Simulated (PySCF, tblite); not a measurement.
# A complex of fluoroform and methylamine

A gas-phase complex of fluoroform and methylamine; neutral, singlet. The structure comes from a short search (6 tight-binding starts) and was relaxed by PBE0-D3(BJ)/def2-SVPD; another way of binding may lie lower. No frequency run checks that it is a minimum.

```json
{"part": "1", "name": "fluoroform", "SMILES": "FC(F)F", "atoms": "1–5", "charge": "0", "multiplicity": "1"}
{"part": "2", "name": "methylamine", "SMILES": "CN", "atoms": "6–12", "charge": "0", "multiplicity": "1"}
```

```xyz
12

F    -0.035   -1.329   -0.048
C     0.048   -0.007    0.134
F     0.521    0.537   -0.993
F     0.938    0.220    1.107
H    -0.935    0.419    0.396
C    -2.308    2.323    2.181
N    -2.760    1.428    1.129
H    -1.572    3.029    1.771
H    -3.108    2.910    2.665
H    -1.796    1.743    2.961
H    -3.432    0.752    1.480
H    -3.221    1.937    0.382
```
Atoms count from 1 in this order.

```
contact  kind (by geometry)  distance (Å)  angle (°)
H5···N7   C–H hydrogen bond         2.210        172
```

Interaction energies are complex less parts, with the parts frozen as they stand in it; counterpoise-corrected, in kcal/mol (PySCF).

Q: How strongly do the parts interact, level by level?

A: 
```json
{"level": "wB97M-D3(BJ)/def2-SVPD", "interaction": "-4.82", "superposition error removed": "-0.98"}
{"level": "PBE0-D3(BJ)/def2-SVPD", "interaction": "-5.25", "superposition error removed": "-0.97"}
```

Q: What holds them together? Decompose the wB97M-D3(BJ)/def2-SVPD energy: frozen parts, their antisymmetrised product, then relaxation.

A: electrostatic -7.8, Pauli repulsion +6.4, orbital relaxation -3.4, dispersion correction -1.1 kcal/mol, which sum to the value before the counterpoise correction; the Pauli term holds the exchange-correlation of the frozen density too. Of the attraction, 63 % is electrostatic, 28 % is orbital relaxation, 9 % is dispersion correction.

The orbital term holds the superposition error of 1.0 kcal/mol.

The parts were also relaxed and run alone, at the levels used for the complex: shieldings by PBE0/pcSseg-2; core levels by delta-SCF with SCAN, pcX-2 on the ionised atom and pcseg-1 elsewhere, spin-free X2C.

Q: How do these values change when the complex forms?

A: 
| property | alone | in the complex | change |
| --- | --- | --- | --- |
| C2–H5 bond (Å) | 1.099 | 1.103 | +0.004 |
| shielding of H5 (ppm) | 24.94 | 22.57 | -2.36 |
| shielding of N7 (ppm) | 244.4 | 240.0 | -4.4 |
| shielding of C2 (ppm) | 57.5 | 55.6 | -1.9 |
| F1 1s core level (eV) | 694.53 | 693.77 | -0.76 |
| C2 1s core level (eV) | 299.04 | 297.85 | -1.18 |
| N7 1s core level (eV) | 405.10 | 405.62 | +0.52 |

Run times: on one thread of Intel Xeon Platinum 8488C, PBE0/pcSseg-2 NMR shielding in PySCF, 52 s. The hosts were shared with other jobs, which can slow a run.
